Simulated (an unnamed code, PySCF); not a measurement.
Molecule: C2H6FSi (charge 0, doublet). It need not be the lowest isomer of its formula. 
Coordinates optimised at B3LYP-D3(BJ)/def2-TZVP (unnamed code):
SMILES: C[Si](C)F
```xyz
10

C      1.5969     0.7121    -0.0749
Si    -0.0095    -0.2086    -0.3757
C     -1.5073     0.8845    -0.0919
F     -0.0823    -1.4125     0.7083
H      2.4615     0.0615    -0.2096
H      1.6149     1.1006     0.9484
H      1.6898     1.5533    -0.7647
H     -1.4934     1.2732     0.9314
H     -1.4990     1.7304    -0.7822
H     -2.4371     0.3335    -0.2363
```
Charge 0, spin multiplicity 2.


Quantity: enthalpy of formation at 298 K (from the atomisation energy, B3LYP-D3(BJ)/def2-TZVP harmonic zero-point and thermal terms from PySCF, and the atoms' enthalpies of formation in the G2/97 table, which holds older values for B and Si; no spin-orbit terms, and no core term in the frozen-core levels), in kcal/mol. Valence correlation only, unless marked. Open shells are spin-unrestricted. Spin-orbit coupling is left out. Non-relativistic. The coupled-cluster limit lacks core correlation, which all-electron functionals hold. CBS marks a two-point X^-3 extrapolation of the correlation energy; Hartree-Fock from the larger set. The bracket is a focal-point correction in the basis named.

| level | program | enthalpy of formation at 298 K (kcal/mol) | minus last row |
|---|---|---|---|
| HSE06/def2-TZVPD | unnamed code | -73.7 | 3.1 |
| MP2/cc-pV(D+d)Z | unnamed code | -14.0 | 62.8 |
| RI-MP2/def2-QZVPP | unnamed code | -79.6 | -2.8 |
| RI-MP2/CBS(cc-pV(T+d)Z,cc-pV(Q+d)Z) | unnamed code | -88.2 | -11.4 |
| RI-MP2/CBS(def2-TZVPP,def2-QZVPP) | unnamed code | -87.7 | -10.9 |
| RI-MP2/CBS(def2-TZVPP,def2-QZVPP)+[CCSD(T)-MP2]/def2-QZVPP | unnamed code | -76.3 | 0.5 |
| CCSD(T)/CBS(cc-pV(T+d)Z,cc-pV(Q+d)Z) | unnamed code | -76.8 | 0.0 |
